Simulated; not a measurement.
Input file:

```yaml
crystal:
  periodic: [false, false, false]
  atoms:
    - {symbol: W, position_ang: [0.000000, 0.000000, 0.000000]}
    - {symbol: N, position_ang: [0.000000, 0.000000, 3.452000]}
basis:
  gaussian: {orbitals: def2-TZVPP}
magnetization: {spin_polarized: false, initial_magnetization: 5}
correlation: {method: ccsd_t, electrons: outside_noble_gas}
```

```sh
$ dft run in.yaml --threads 2 --pin off --events-out ev --progress --plain --max-ram 15360MiB --backend cuda --devices 0, --max-vram 18GiB
```

(1) Roughly how long does this take on 2 threads of AMD EPYC 7R13 with a shared H100 80 GB, shared host, and how much host memory?

```
558 factors; integrals over basis functions are off by at most 8.9e-4 eV
mean field evaluation 1: about -3268.5269 eV, gradient 3.9e1 eV
mean field evaluation 2: about -3268.5286 eV, gradient 3.9e1 eV
mean field evaluation 4: about -3276.9371 eV, gradient 1.6e1 eV
mean field evaluation 8: about -3278.4530 eV, gradient 3.2e0 eV
mean field evaluation 16: about -3280.9534 eV, gradient 1.7e0 eV
mean field evaluation 32: about -3281.0157 eV, gradient 2.6e-2 eV
mean field evaluation 64: about -3278.4722 eV, gradient 3.0e0 eV
mean field evaluation 96: about -3280.8491 eV, gradient 7.1e-1 eV
mean field evaluation 128: about -3280.8510 eV, gradient 4.2e-2 eV
mean field evaluation 160: about -3281.0089 eV, gradient 1.9e-3 eV
...
mean field -3282.54205555 eV, -120.6311955544 hartree, gradient 2.0e-6 eV, S^2 8.750000; 84 other end points of the search recorded, 0 dependent functions left out
...
determinant -3282.54205555 eV, -120.6311955544 hartree, with singles and doubles -3289.29750802 eV, -120.8794538537 hartree
determinant -3282.53469441 eV, -120.6309250377 hartree, with singles and doubles -3289.27635611 eV, -120.8786765353 hartree
determinant -3282.53052947 eV, -120.6307719790 hartree, with singles and doubles -3289.26681048 eV, -120.8783257400 hartree
determinant -3282.50988345 eV, -120.6300132516 hartree, with singles and doubles -3289.26165620 eV, -120.8781363238 hartree
determinant -3282.50976038 eV, -120.6300087288 hartree, with singles and doubles -3289.24648699 eV, -120.8775788656 hartree
determinant -3282.50680637 eV, -120.6299001709 hartree, with singles and doubles -3289.25676278 eV, -120.8779564937 hartree
determinant -3282.50020900 eV, -120.6296577222 hartree, with singles and doubles -3289.22967986 eV, -120.8769612148 hartree
determinant -3282.49925226 eV, -120.6296225626 hartree, with singles and doubles -3289.28386661 eV, -120.8789525413 hartree
determinant -3282.47532114 eV, -120.6287431103 hartree, with singles and doubles -3289.28897115 eV, -120.8791401294 hartree
determinant -3282.47273412 eV, -120.6286480391 hartree, with singles and doubles -3289.26072924 eV, -120.8781022585 hartree
determinant -3282.46441516 eV, -120.6283423228 hartree, with singles and doubles -3289.25702557 eV, -120.8779661512 hartree
determinant -3282.45349807 eV, -120.6279411273 hartree, with singles and doubles -3289.24145885 eV, -120.8773940847 hartree
determinant -3282.44258210 eV, -120.6275399727 hartree, with singles and doubles -3289.26411344 eV, -120.8782266255 hartree
determinant -3281.93937361 eV, -120.6090474016 hartree, with singles and doubles -3288.89395461 eV, -120.8646235397 hartree
determinant -3281.93242984 eV, -120.6087922228 hartree, with singles and doubles -3288.90288372 eV, -120.8649516781 hartree
determinant -3281.93052210 eV, -120.6087221149 hartree, with singles and doubles -3288.90100198 eV, -120.8648825255 hartree
determinant -3281.33116519 eV, -120.5866961546 hartree, with singles and doubles -3288.56449637 eV, -120.8525161724 hartree
determinant -3281.30995041 eV, -120.5859165257 hartree, with singles and doubles -3288.51910335 eV, -120.8508480098 hartree
determinant -3281.30336747 eV, -120.5856746073 hartree, with singles and doubles -3288.53335162 eV, -120.8513716241 hartree
determinant -3281.01659422 eV, -120.5751358847 hartree, with singles and doubles -3288.09909758 eV, -120.8354130823 hartree
...
determinant -3280.84083115 eV, -120.5686767109 hartree, with singles and doubles -3287.76776315 eV, -120.8232367667 hartree
determinant -3280.83811926 eV, -120.5685770510 hartree, with singles and doubles -3287.81027579 eV, -120.8247990776 hartree
determinant -3280.83772831 eV, -120.5685626836 hartree, with singles and doubles -3287.81124989 eV, -120.8248348751 hartree
determinant -3280.83440246 eV, -120.5684404611 hartree, with singles and doubles -3287.38174069 eV, -120.8090507029 hartree
determinant -3280.82142142 eV, -120.5679634165 hartree, with singles and doubles -3287.74690283 eV, -120.8224701642 hartree
determinant -3280.80928430 eV, -120.5675173857 hartree, with singles and doubles -3287.72877295 eV, -120.8218039035 hartree
determinant -3280.79773885 eV, -120.5670930982 hartree, with singles and doubles -3287.47939977 eV, -120.8126396079 hartree
determinant -3280.76746031 eV, -120.5659803822 hartree, with singles and doubles -3287.44124786 eV, -120.8112375512 hartree
determinant -3280.73258290 eV, -120.5646986613 hartree, with singles and doubles -3287.40645160 eV, -120.8099588121 hartree
determinant -3279.25456266 eV, -120.5103824190 hartree, with singles and doubles -3286.26996554 eV, -120.7681937198 hartree
determinant -3279.24675078 eV, -120.5100953379 hartree, with singles and doubles -3286.26102865 eV, -120.7678652951 hartree
determinant -3279.15689919 eV, -120.5067933530 hartree, with singles and doubles -3286.07541991 eV, -120.7610442998 hartree
determinant -3279.15397374 eV, -120.5066858445 hartree, with singles and doubles -3286.09280839 eV, -120.7616833146 hartree
determinant -3279.12974202 eV, -120.5057953454 hartree, with singles and doubles -3286.08548956 eV, -120.7614143528 hartree
determinant -3274.25716118 eV, -120.3267313021 hartree, with singles and doubles -3285.70638124 eV, -120.7474823788 hartree
determinant -3282.54205555 eV, -120.6311955544 hartree, with singles and doubles -3289.19722978 eV, -120.8757686966 hartree
determinant -3282.53469441 eV, -120.6309250377 hartree, with singles and doubles -3289.18133553 eV, -120.8751845935 hartree
determinant -3282.53052947 eV, -120.6307719790 hartree, with singles and doubles -3289.17923217 eV, -120.8751072965 hartree
determinant -3282.50988345 eV, -120.6300132516 hartree, with singles and doubles -3289.16567484 eV, -120.8746090738 hartree
determinant -3282.50976038 eV, -120.6300087288 hartree, with singles and doubles -3289.15376483 eV, -120.8741713889 hartree
determinant -3282.50680637 eV, -120.6299001709 hartree, with singles and doubles -3289.16146204 eV, -120.8744542564 hartree
determinant -3282.50020900 eV, -120.6296577222 hartree, with singles and doubles -3289.13166002 eV, -120.8733590522 hartree
determinant -3282.49925226 eV, -120.6296225626 hartree, with singles and doubles -3289.18410294 eV, -120.8752862942 hartree
determinant -3282.47532114 eV, -120.6287431103 hartree, with singles and doubles -3289.19195712 eV, -120.8755749297 hartree
determinant -3282.47273412 eV, -120.6286480391 hartree, with singles and doubles -3289.15823248 eV, -120.8743355722 hartree
determinant -3282.46441516 eV, -120.6283423228 hartree, with singles and doubles -3289.15697402 eV, -120.8742893247 hartree
determinant -3282.45349807 eV, -120.6279411273 hartree, with singles and doubles -3289.14141041 eV, -120.8737173724 hartree
determinant -3282.44258210 eV, -120.6275399727 hartree, with singles and doubles -3289.17105893 eV, -120.8748069356 hartree
determinant -3281.93937361 eV, -120.6090474016 hartree, with singles and doubles -3288.78943649 eV, -120.8607825694 hartree
determinant -3281.93242984 eV, -120.6087922228 hartree, with singles and doubles -3288.79796509 eV, -120.8610959897 hartree
determinant -3281.93052210 eV, -120.6087221149 hartree, with singles and doubles -3288.79642268 eV, -120.8610393072 hartree
determinant -3274.25716118 eV, -120.3267313021 hartree, with singles and doubles -3290.09351952 eV, -120.9087067369 hartree
unrestricted determinant -3284.57099239 eV, -120.7057576082 hartree, S^2 10.7329
5 core orbitals not correlated: weight in the atoms' cores, before any rotation towards them, 1.000 or more for the frozen orbitals, at most 0.000 for the correlated occupied ones
reference -3274.25716118 eV, -120.3267313021 hartree; 8, 3 occupied and 74, 79 virtual orbitals, 558 factors
second order -16.76934009 eV of doubles, -0.14728806 eV of singles
...
cycle  48  -15.83673848 eV  change    2.3e-4 eV  update   8.8e-5
cycle  49  -15.83637255 eV  change    3.7e-4 eV  update   6.2e-5
cycle  50  -15.83629798 eV  change    7.5e-5 eV  update   4.1e-5
cycle  51  -15.83625612 eV  change    4.2e-5 eV  update   2.8e-5
cycle  52  -15.83634989 eV  change   -9.4e-5 eV  update   2.2e-5
cycle  53  -15.83638570 eV  change   -3.6e-5 eV  update   1.2e-5
cycle  54  -15.83637960 eV  change    6.1e-6 eV  update   7.6e-6
cycle  55  -15.83641260 eV  change   -3.3e-5 eV  update   5.8e-6
cycle  56  -15.83639117 eV  change    2.1e-5 eV  update   3.9e-6
cycle  57  -15.83638869 eV  change    2.5e-6 eV  update   2.3e-6
perturbative correction -3.92824343 eV, -0.1443602834 hartree
WARN: the results are in doubt because among natural orbitals the method converges to other amplitudes
Total energy: -3294.02179330 eV, -121.0530681357 hartree
In doubt: among natural orbitals the method converges to other amplitudes
```

The determinant lies 8.28 eV above the lowest one of its kind in the log. The T1 diagnostic is 0.435, too large for the energy to be relied on.

Results:

(1) 70 s wall and 0.91 GiB.
